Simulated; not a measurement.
A run for the program: R-B3LYP/def2-TZVPPD on CH2O (SMILES C=O) with ghost functions, monomers drawn apart or pushed together. Files ending in .json are basis or fitting sets from the Basis Set Exchange.

Input:
```yaml
crystal:
  periodic: [false, false, false]
  atoms:
    - {symbol: C, position_ang: [-0.05473217, 0.29163317, 4.93663248]}
    - {symbol: O, position_ang: [-0.45862927, -0.82890793, 5.09733562]}
    - {symbol: H, position_ang: [1.02476882, 0.53156661, 4.93782827]}
    - {symbol: H, position_ang: [-0.73681827, 1.14715762, 4.78523268]}
basis:
  gaussian:
    orbitals: def2-TZVPPD.json
    ghost_atoms:
      - {symbol: O, position_ang: [-0.15034444, 0.43763072, -0.11457981]}
      - {symbol: H, position_ang: [0.49207440, 0.16848233, -0.77929745]}
      - {symbol: H, position_ang: [-0.52355021, -0.38205229, 0.22990852]}
hamiltonian:
  xc: {name: B3LYP}
scf: {lower_state_search: off}
```

It printed:

```
WARN dft: RAYON_NUM_THREADS=1 ignored (pool sized by the plan → 1); use --threads N
Functional definition: B3LYP
these checks for a lower state are left out or cut short: stability, starts, cluster_reference, orbital_swaps, neighbouring_geometries, increment
integrals: 0.05 GiB planned
762 factors; their error is unknown
mean field: 0.56 GiB planned
mean field evaluation 1: about -3113.8456 eV, gradient 4.4e1 eV
mean field evaluation 2: about -3105.2109 eV, gradient 8.1e1 eV
mean field evaluation 4: about -3117.2106 eV, gradient 2.9e0 eV
mean field evaluation 8: about -3117.2256 eV, gradient 6.1e-2 eV
mean field -3117.22560725 eV, -114.5559281352 hartree, gradient 4.5e-6 eV, S^2 0.000000; 0 other end points of the search recorded, 0 dependent functions left out
reference -3117.22581729 eV, -114.5559358538 hartree; 8, 8 occupied and 177, 177 virtual orbitals, 762 factors
Total energy: -3117.22581729 eV, -114.5559358538 hartree
Checks for a lower state left out: stability, starts, cluster_reference, orbital_swaps, neighbouring_geometries, increment
```

Self-consistency was reached.

Cost: very roughly 1.5 core-seconds.
